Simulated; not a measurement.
Basis-set extrapolation for `CCCCS` (PBE0-D4/def2-TZVP geometry, frozen core). Multiplicity 1, RHF reference.

```
                      def2-TZVPP   def2-QZVPP
                 HF  -554.897694  -554.916672
    MP2 correlation    -0.886867    -0.946562
CCSD(T) correlation    -0.989084      not run
```

Energies in hartree. Use E(X) = E(∞) + A·exp(−7.88·√X) for Hartree–Fock and E(X) = E(∞) + B·X^(−2.97) for correlation, with X = 3 and 4, and add CCSD(T) minus MP2 of the smaller set to the MP2 limit.

Task: What is the CCSD(T) energy at the basis-set limit?

Result: HF limit: -554.916672 + (-0.018978) × 0.13774 = -554.91929. MP2 limit: -0.946562 + (-0.059695) × 0.74074 = -0.99078. Higher-order term: -0.989084 − (-0.886867) = -0.10222. Total: -556.01229 hartree, 78.8 kcal/mol below CCSD(T)/def2-TZVPP.

Wall times of runs on this molecule (15 atoms): PBE0-D4/def2-TZVPP single point, 2.2 s; CCSD(T)/def2-TZVPP single point, 2.9 min. They ran on 4 threads of Intel Xeon 6975P-C. The hosts were shared, so the times are rough. The program was a development build.
